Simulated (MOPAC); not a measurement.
# C3H7O (SMILES CC(C)[O]): PM3, part 2 of 2

MOPAC 23.2.5.

## Step 3: The singlet cation: the energy at PM3

Contents of mol.mop:

```
charge=1 disp 1scf singlet pm3 aux(precision=9) threads=1
C3H7O

C     -0.265960 1     1.079288 1    -0.662184 1
C     -0.464071 1    -0.352902 1    -0.159913 1
C      0.667331 1    -0.773387 1     0.781363 1
O     -0.700668 1    -1.237235 1    -1.142126 1
H     -1.069082 1     1.389339 1    -1.342509 1
H     -0.246529 1     1.783768 1     0.178517 1
H      0.682978 1     1.183384 1    -1.204044 1
H     -1.456020 1    -0.435127 1     0.375700 1
H      1.643262 1    -0.713633 1     0.282368 1
H      0.542124 1    -1.803770 1     1.137210 1
H      0.703534 1    -0.116324 1     1.659079 1
```

Command:

```bash
$ mopac mol.mop
```

mol.out:

```text
MOPAC v23.2.5
PM3 CALCULATION RESULTS

 *  PM3        - The PM3 Hamiltonian to be used
 *  SINGLET    - SPIN STATE DEFINED AS A SINGLET
 *
 *
 *
 *                 CHARGE ON SYSTEM = +1
 *
 *
 *
 *  1SCF       - DO 1 SCF AND THEN STOP
 *  THREADS=1  - MULTI-THREADING NOT USED
 *  AUX        - OUTPUT AUXILIARY INFORMATION
 *  DISP       - PRINT DISPERSION AND HYDROGEN BOND ENERGIES
charge=1 disp 1scf singlet pm3 aux(precision=9) threads=1
 C3H7O

   ATOM   CHEMICAL          X               Y               Z
  NUMBER   SYMBOL      (ANGSTROMS)     (ANGSTROMS)     (ANGSTROMS)

     1       C         -0.26596000  *   1.07928800  *  -0.66218400  *
     2       C         -0.46407100  *  -0.35290200  *  -0.15991300  *
     3       C          0.66733100  *  -0.77338700  *   0.78136300  *
     4       O         -0.70066800  *  -1.23723500  *  -1.14212600  *
     5       H         -1.06908200  *   1.38933900  *  -1.34250900  *
     6       H         -0.24652900  *   1.78376800  *   0.17851700  *
     7       H          0.68297800  *   1.18338400  *  -1.20404400  *
     8       H         -1.45602000  *  -0.43512700  *   0.37570000  *
     9       H          1.64326200  *  -0.71363300  *   0.28236800  *
    10       H          0.54212400  *  -1.80377000  *   1.13721000  *
    11       H          0.70353400  *  -0.11632400  *   1.65907900  *

          CARTESIAN COORDINATES

    NO.       ATOM           X           Y           Z

     1         C         -0.2660      1.0793     -0.6622
     2         C         -0.4641     -0.3529     -0.1599
     3         C          0.6673     -0.7734      0.7814
     4         O         -0.7007     -1.2372     -1.1421
     5         H         -1.0691      1.3893     -1.3425
     6         H         -0.2465      1.7838      0.1785
     7         H          0.6830      1.1834     -1.2040
     8         H         -1.4560     -0.4351      0.3757
     9         H          1.6433     -0.7136      0.2824
    10         H          0.5421     -1.8038      1.1372
    11         H          0.7035     -0.1163      1.6591

           Empirical Formula: C3 H7 O  =    11 atoms

      MOLECULAR POINT GROUP   :   Cs

 SINGLET STATE CALCULATION

      RHF CALCULATION, NO. OF DOUBLY OCCUPIED LEVELS = 12

 -------------------------------------------------------------------------------
 charge=1 disp 1scf singlet pm3 aux(precision=9) threads=1
 C3H7O

     1SCF WAS SPECIFIED, SO BFGS WAS NOT USED
     SCF FIELD WAS ACHIEVED

                              PM3 CALCULATION

          FINAL HEAT OF FORMATION =        236.41825 KCAL/MOL =     989.17396 KJ/MOL

          TOTAL ENERGY            =     -17178.32862 KCAL/MOL = ELECTRONIC ENERGY + CORE-CORE REPULSION
          ENERGY OF ATOMS         =      17414.74687 KCAL/MOL
                              SUM =        236.41825 KCAL/MOL
          DISPERSION ENERGY       =          0.00000 KCAL/MOL
                              SUM =        236.41825 KCAL/MOL = FINAL HEAT OF FORMATION

          TOTAL ENERGY            =       -744.92283 EV
          ELECTRONIC ENERGY       =      -2434.38646 EV
          CORE-CORE REPULSION     =       1689.46363 EV
          COSMO AREA              =        103.77 SQUARE ANGSTROMS
          COSMO VOLUME            =         88.37 CUBIC ANGSTROMS

          IONIZATION POTENTIAL    =         18.511886 EV
          HOMO LUMO ENERGIES (EV) =        -18.512-10.342
          NO. OF FILLED LEVELS    =         12
          MOLECULAR WEIGHT        =         59.0877         POINT GROUP:  Cs

          MOLECULAR DIMENSIONS (Angstroms)

            Atom       Atom       Distance
            H    10    H     5     4.35212
            H    11    O     4     3.06624
            H     7    H     8     2.74891

          SCF CALCULATIONS        =          1

          WALL-CLOCK TIME         =      0.008 SECONDS
          COMPUTATION TIME        =      0.008 SECONDS

   ATOM   CHEMICAL          X               Y               Z
  NUMBER   SYMBOL      (ANGSTROMS)     (ANGSTROMS)     (ANGSTROMS)

     1       C         -0.26596000  *   1.07928800  *  -0.66218400  *
     2       C         -0.46407100  *  -0.35290200  *  -0.15991300  *
     3       C          0.66733100  *  -0.77338700  *   0.78136300  *
     4       O         -0.70066800  *  -1.23723500  *  -1.14212600  *
     5       H         -1.06908200  *   1.38933900  *  -1.34250900  *
     6       H         -0.24652900  *   1.78376800  *   0.17851700  *
     7       H          0.68297800  *   1.18338400  *  -1.20404400  *
     8       H         -1.45602000  *  -0.43512700  *   0.37570000  *
     9       H          1.64326200  *  -0.71363300  *   0.28236800  *
    10       H          0.54212400  *  -1.80377000  *   1.13721000  *
    11       H          0.70353400  *  -0.11632400  *   1.65907900  *

                             CARTESIAN COORDINATES

   1    C       -0.265960000     1.079288000    -0.662184000
   2    C       -0.464071000    -0.352902000    -0.159913000
   3    C        0.667331000    -0.773387000     0.781363000
   4    O       -0.700668000    -1.237235000    -1.142126000
   5    H       -1.069082000     1.389339000    -1.342509000
   6    H       -0.246529000     1.783768000     0.178517000
   7    H        0.682978000     1.183384000    -1.204044000
   8    H       -1.456020000    -0.435127000     0.375700000
   9    H        1.643262000    -0.713633000     0.282368000
  10    H        0.542124000    -1.803770000     1.137210000
  11    H        0.703534000    -0.116324000     1.659079000

           Empirical Formula: C3 H7 O  =    11 atoms

      MOLECULAR POINT GROUP   :   Cs

                  EIGENVALUES
 -45.78107 -38.07245 -33.44773 -27.78671 -24.31794 -22.75136 -22.69655 -19.48292
 -19.26750 -19.04294 -18.92529 -18.51189 -10.34217  -4.85511  -3.83117  -3.11140
  -3.04697  -1.36618  -1.33217  -1.30421  -1.26238  -1.16467  -1.11930

              NET ATOMIC CHARGES AND DIPOLE CONTRIBUTIONS

  ATOM NO.   TYPE          CHARGE      No. of ELECS.   s-Pop       p-Pop
    1          C          -0.129487        4.1295     1.14895     2.98053
    2          C           0.052704        3.9473     1.21247     2.73483
    3          C          -0.130203        4.1302     1.14902     2.98118
    4          O           0.203667        5.7963     1.90841     3.88792
    5          H           0.099169        0.9008     0.90083
    6          H           0.103642        0.8964     0.89636
    7          H           0.125088        0.8749     0.87491
    8          H           0.347441        0.6526     0.65256
    9          H           0.125200        0.8748     0.87480
   10          H           0.099256        0.9007     0.90074
   11          H           0.103524        0.8965     0.89648
 DIPOLE           X         Y         Z       TOTAL
 POINT-CHG.    -1.203     0.250     1.092     1.643
 HYBRID        -0.271    -0.034     0.133     0.304
 SUM           -1.474     0.216     1.225     1.928

          ATOMIC ORBITAL ELECTRON POPULATIONS

     Atom    s        px        py        pz
    1  C   1.14895   1.06668   0.85885   1.05501
    2  C   1.21247   0.87540   0.96074   0.89869
    3  C   1.14902   0.91489   1.06632   0.99997
    4  O   1.90841   0.89714   1.64096   1.34982
    5  H   0.90083
    6  H   0.89636
    7  H   0.87491
    8  H   0.65256
    9  H   0.87480
   10  H   0.90074
   11  H   0.89648

 *                    *
 * JOB ENDED NORMALLY *
 *                    *

 TOTAL JOB TIME:             0.02 SECONDS

 == MOPAC DONE ==
```

Run time: 0.04 s. Hardware: 1 thread of AMD EPYC 9R45 (Zen 5), shared host.

## Step 4: Outcome

The summary covers parts 1 to 2.

At PM3:

| quantity | value |
| --- | --- |
| run 2, PM3: heat of formation | -20.9 kcal/mol |
| run 2, PM3: lowest harmonic wavenumber | 141 cm⁻¹ |
| run 2, PM3: highest harmonic wavenumber | 3186 cm⁻¹ |
| run 2, PM3: zero-point energy | 247.5 kJ/mol |
| singlet cation: total energy | -27.37541 Eh |
| singlet cation: HOMO energy | -18.51 eV |
| singlet cation: LUMO energy | -10.34 eV |
| singlet cation: HOMO–LUMO gap | 8.17 eV |
| singlet cation: heat of formation | 236.4 kcal/mol |
| vertical ionisation energy (to the singlet cation) | 11.159 eV |

In words: The vertical ionisation energy comes to 11.16 eV (1077 kJ/mol). Only the singlet of the ionised species was computed; a triplet could lie lower. All 27 modes (run 2, PM3) are real, so the shape is a minimum at this level.
